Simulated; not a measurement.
Input file for the program: U-PBE/cc-pVTZ on Li2, a point of a bond scan (R = 7.350 Å).

Input:
```yaml
crystal:
  periodic: [false, false, false]
  atoms:
    - {symbol: Li, position_ang: [-0.00000000, -0.00000000, -1.36104515]}
    - {symbol: Li, position_ang: [0.00000000, 0.00000000, 5.98859866]}
basis:
  gaussian:
    orbitals: cc-pVTZ
hamiltonian:
  xc: {name: PBE}
magnetization: {spin_polarized: true, initial_magnetization: 0}
```

Output:

```
WARN dft: RAYON_NUM_THREADS=2 ignored (pool sized by the plan → 2); use --threads N
Functional definition: PBE
integrals: 0.01 GiB planned
256 factors; their error is unknown
mean field: 0.12 GiB planned
mean field evaluation 1: about -405.5536 eV, gradient 3.7e-1 eV
mean field evaluation 2: about -405.5551 eV, gradient 1.0e-1 eV
mean field evaluation 4: about -405.5551 eV, gradient 1.4e-1 eV
mean field evaluation 8: about -405.5509 eV, gradient 1.8e-2 eV
mean field evaluation 16: about -405.6325 eV, gradient 5.3e-1 eV
mean field evaluation 32: about -405.5509 eV, gradient 4.9e-4 eV
mean field -406.04777938 eV, -14.9219806630 hartree, gradient 1.3e-5 eV, S^2 0.998012; 7 other end points of the search recorded, 0 dependent functions left out
reference -406.04783099 eV, -14.9219825596 hartree; 3, 3 occupied and 57, 57 virtual orbitals, 256 factors
Total energy: -406.04783099 eV, -14.9219825596 hartree
```

The run converged. Its determinant has ⟨S²⟩ = 1.00, a mixture of spin states.

Cost: about 6 core-seconds (a rough figure).
